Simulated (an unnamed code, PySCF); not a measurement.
Pair of molecules: NH3 (SMILES N) (first 4 atoms) with NH3 (SMILES N); geometry from B3LYP-D3(BJ)/def2-TZVP.
(charge 0, multiplicity 1):
```xyz
8

N     -0.2029    -0.0362     0.2507
H      0.0198     0.1317     1.2308
H      0.6132    -0.4550    -0.1813
H     -0.3397     0.8660    -0.1911
N     -0.0804     0.0749     3.4659
H     -0.9030    -0.5153     3.4090
H      0.6192    -0.4267     4.0009
H     -0.3335     0.9020     3.9942
```

Counterpoise-corrected where a basis set is named; no monomer relaxation.

Cores are frozen in the correlated methods. CBS(a, b) extrapolates the correlation energy as X⁻³ and adds the Hartree–Fock energy of set b.

Codes used: unnamed code (Gaussian basis) for Hartree–Fock, density functionals and correlated methods; PySCF for the dispersion terms.

The comparison value is -137.3 meV (MP2/CBS(aug-cc-pVTZ, aug-cc-pVQZ) + ΔCCSD(T)/aug-cc-pVTZ). It is a level with limits of its own, not the exact answer.

Q: Order these levels by how close they come to the comparison value for the interaction energy, closest first: r2SCAN-D3(BJ)/def2-TZVPPD, revPBE/def2-TZVPPD, revPBE-D3(BJ)/def2-TZVPPD. Give each level's value less the comparison value.

A: r2SCAN-D3(BJ)/def2-TZVPPD (-0.2 meV), revPBE-D3(BJ)/def2-TZVPPD (11.9 meV), revPBE/def2-TZVPPD (61.8 meV)

The unnamed code is a program for electronic structure.
